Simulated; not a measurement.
# What a trial cell of Sr₂N₃ relaxes into

Level of theory: DFT PBE, scalar-relativistic, plane waves, PAW. Cutoff 420 eV, Γ-centred k mesh, Gaussian smearing, collinear spin, first started from parallel moments.

Sr₂N₃ was placed on the A-type sesquioxide structure type (P-3m1, No. 164), with Sr in place of La, N in place of O, at a guessed volume.

```
Sr N
1.0
     3.97161    0.00000    0.00000
    -1.98580    3.43951    0.00000
     0.00000    0.00000    6.17918
Sr N
2 3
Direct
  0.33333 0.66667 0.24500
  0.66667 0.33333 0.75500
  0.00000 0.00000 0.00000
  0.33333 0.66667 0.64500
  0.66667 0.33333 0.35500
```

Cell and atoms relax at zero pressure; the relaxation can't lower the symmetry of the start. After a coarse first stage the cell is made exact in the group found at 0.06 Å.

The zero of energy is the elements' standard structures at the same level (N₂ as a molecule); no fitted shifts are applied.

(1) What does it relax into?

(2) What are its volume, energy, gap and moment?

## Answers

(1) It keeps P-3m1 (No. 164). The result has the A-type sesquioxide structure. Conventional cell: a = 4.402 Å, c = 5.580 Å. Sr has 4 N at 2.57–2.68 Å and 4 N at 2.84–2.90 Å; around N on Wyckoff site a (1 atom of the primitive cell) lie 6 Sr at 2.84 Å and 6 N at 3.02 Å; N on Wyckoff site d (2 atoms of the primitive cell) has 4 Sr at 2.57–2.68 Å, 1 Sr at 2.90 Å and 3 N at 3.02 Å.

Space group P-3m1 (No. 164). a = 4.402 Å, b = 4.402 Å, c = 5.580 Å, α = 90.00°, β = 90.00°, γ = 120.00°
```json
{"atom": "Sr", "site": "2d", "symmetry": "3m.", "x": "0.3333", "y": "0.6667", "z": "0.2270"}
{"atom": "N", "site": "1a", "symmetry": "-3m.", "x": "0.0000", "y": "0.0000", "z": "0.0000"}
{"atom": "N", "site": "2d", "symmetry": "3m.", "x": "0.3333", "y": "0.6667", "z": "0.7071"}
```

(2) The volume per atom is 18.73 Å³, the density is 3.85 g/cm³ and the energy over the elements is 0.78 eV/atom. The gap on the 12×12×8 mesh is 0 eV (a metal). The net moment per atom is 1.00 μB. The largest site moment is 1.68 μB.

The final run used a 12×12×8 mesh on its 5-atom cell and 0.10 eV smearing. For metals, differences of a few meV/atom aren't resolved. A later test with randomly moved atoms came back to it.

Cost: 4 runs of about 8.8 core-minutes in all, on Arm Neoverse V2 (shared hosts).